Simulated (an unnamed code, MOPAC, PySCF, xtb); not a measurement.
Noncovalent pair: H2O (SMILES O) (first 3 atoms) with CH5N (SMILES CN); geometry from B3LYP-D3(BJ)/def2-TZVP, rigid monomers moved along the line of their centres of mass till H2···N5 is 3.43 Å.
(charge 0, multiplicity 1):
```xyz
10

O      0.0363     0.4871     0.4608
H     -0.3013     0.5275     1.3802
H     -0.5208    -0.1525     0.0081
C      0.2950    -0.5451     5.3447
N     -0.6399     0.4421     4.7932
H      1.2786    -0.3852     4.9038
H     -0.0319    -1.5447     5.0574
H      0.3918    -0.5146     6.4359
H     -0.3600     1.3834     5.0436
H     -1.5743     0.3034     5.1590
```

Counterpoise-corrected where a basis set is named; no monomer relaxation.

The state that PM6 reach isn't checked.

Programs: unnamed code; MOPAC for PM6 (differences of heats of formation); PySCF for the dispersion terms; xtb for the GFN methods. Each number belongs to the level named beside it.

Question: One of these levels gives -2.07 kcal/mol for the interaction energy. Which one is it?
A. PM6
B. PBE-D4/def2-TZVPPD
C. GFN1-xTB

Answer: B, PBE-D4/def2-TZVPPD. The others give -1.63 (PM6), -0.77 (GFN1-xTB)
